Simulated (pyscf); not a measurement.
# Routes from H₃C–CH₂–Al(CH₃)–CH₃

Candidate steps break at most two bonds and form at most two. Each was searched with GFN2-xTB (tblite) first. Optimised with ωB97X-D3(BJ)/def2-SVP in PySCF. Energies: ωB97M-D3(BJ)/def2-TZVP, eV, from the reactant's lowest minimum found, singlet surface; ΔG‡ with ideal gas, 1 atm, RRHO with modes under 100 cm⁻¹ raised to 100, one conformer, R ln 2 for chiral ones without a mode under 150 cm⁻¹.

| products | type | ΔE‡ | ΔE | ΔG‡ 298 K | ΔG‡ 900 K | ν‡ (cm⁻¹) |
|---|---|---|---|---|---|---|
| H₃C–AlH–CH₃ + H₂C=CH₂ | elimination | 1.48 | +1.39 | 1.42 | 1.57 | 696i |
| H₃C–CH₂–AlH–CH₂–CH₃ | concerted two-bond exchange | 3.90 | +0.64 | 3.76 | 3.84 | 491i |

Row 1: On the reactant side the descent ends in a point that may be a rotor saddle (no frequency run), 0.14 eV over the lowest minimum found and 1.37 eV under the saddle at ωB97X-D3(BJ)/def2-TZVP. On the product side the descent ends in a bound adduct, 0.53 eV under the separated species and 0.51 eV under the saddle at ωB97X-D3(BJ)/def2-TZVP. 

Plain bond fissions and candidates not yet searched are not listed, and one of them may be faster. Each barrier is that of the saddle found; lower ones may exist.
